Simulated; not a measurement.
The input, for the program:

```yaml
crystal:
  periodic: [false, false, false]
  atoms:
    - {symbol: N, position_ang: [0.000000, 0.000000, 0.000000]}
    - {symbol: H, position_ang: [0.000000, 0.000000, 1.946000]}
basis:
  gaussian: {orbitals: aug-cc-pVDZ}
magnetization: {spin_polarized: false}
correlation: {method: ccsd_t, electrons: outside_noble_gas}
output: {forces: true}
```

```sh
$ dft run in.yaml --threads 1 --pin off --events-out ev --progress --plain --max-ram 2393MiB
```

Output:

```
313 factors; integrals over basis functions are off by at most 8.2e-4 eV
mean field evaluation 1: about -1488.0730 eV, gradient 6.9e0 eV
mean field evaluation 2: about -1488.0730 eV, gradient 6.9e0 eV
mean field evaluation 4: about -1488.4045 eV, gradient 9.9e-1 eV
mean field evaluation 8: about -1488.4133 eV, gradient 1.5e-4 eV
mean field evaluation 16: about -1488.4133 eV, gradient 1.2e-1 eV
mean field evaluation 32: about -1488.3832 eV, gradient 2.1e0 eV
mean field -1488.41326800 eV, -54.6981787161 hartree, gradient 2.8e-6 eV, S^2 0.000000; 2 other end points of the search recorded, 0 dependent functions left out; unrestricted orbitals would lower it
mean field evaluation 64: about -1491.0845 eV, gradient 7.8e0 eV
mean field evaluation 96: about -1492.1970 eV, gradient 1.5e-4 eV
mean field evaluation 128: about -1490.5535 eV, gradient 1.5e-3 eV
mean field evaluation 160: about -1491.3483 eV, gradient 7.3e-1 eV
unrestricted determinant -1492.19703489 eV, -54.8372295847 hartree, S^2 1.8419
1 core orbitals not correlated: weight in the atoms' cores, before any rotation towards them, 1.000 or more for the frozen orbitals, at most 0.000 for the correlated occupied ones
reference -1488.41326800 eV, -54.6981787161 hartree; 3, 3 occupied and 28, 28 virtual orbitals, 313 factors
second order -4.26594279 eV of doubles, -0.00000000 eV of singles
cycle   1  -4.86681674 eV  change   -6.0e-1 eV  update   1.0e-1
cycle   2  -5.38807448 eV  change   -5.2e-1 eV  update   5.6e-2
cycle   3  -5.47833303 eV  change   -9.0e-2 eV  update   2.3e-2
cycle   4  -5.49309665 eV  change   -1.5e-2 eV  update   1.5e-2
cycle   5  -5.51847600 eV  change   -2.5e-2 eV  update   1.4e-2
cycle   6  -5.58223002 eV  change   -6.4e-2 eV  update   1.1e-2
cycle   7  -5.60874528 eV  change   -2.7e-2 eV  update   5.6e-3
cycle   8  -5.61714534 eV  change   -8.4e-3 eV  update   1.5e-3
cycle   9  -5.61651013 eV  change    6.4e-4 eV  update   4.6e-4
cycle  10  -5.61660138 eV  change   -9.1e-5 eV  update   1.4e-4
cycle  11  -5.61663632 eV  change   -3.5e-5 eV  update   5.0e-5
cycle  12  -5.61662039 eV  change    1.6e-5 eV  update   1.5e-5
cycle  13  -5.61663124 eV  change   -1.1e-5 eV  update   5.6e-6
cycle  14  -5.61661943 eV  change    1.2e-5 eV  update   2.0e-6
cycle  15  -5.61662033 eV  change   -9.0e-7 eV  update   5.3e-7
perturbative correction -0.36096220 eV, -0.0132651162 hartree
the calculation of the forces begins
Total energy: -1494.39085053 eV, -54.9178508225 hartree
Atom 0 at     0.000000     0.000000     0.000000 Å, force    -0.000000    -0.000000     2.364418 eV/Å
Atom 1 at     0.000000     0.000000     1.946000 Å, force    -0.000000     0.000000    -2.364418 eV/Å
Dipole moment:    -0.000000    -0.000000     0.092680 e Å
```

Forces (eV/Å):
```
N    0.000  0.000  2.364
H    0.000  0.000 -2.364
```

The T1 diagnostic is 0.028.

For the same geometry and basis full CI lies 254.6 meV lower. By full CI's occupations no single determinant describes the state well. The determinant fills πx and πy unequally, so it is a mixture of Σ and Δ. The determinant has the irrep A1, whose lowest full-CI state lies within 3 meV of the A2 state that serves as the reference. RHF is unstable: UHF (⟨S²⟩ = 1.84) lies 3.78 eV below the lowest RHF solution. Higher spins weren't run at this geometry and may lie near or lower.

Ran on 1 thread of Arm Neoverse V1, shared host: 0.75 s wall, 0.08 GiB peak host memory.
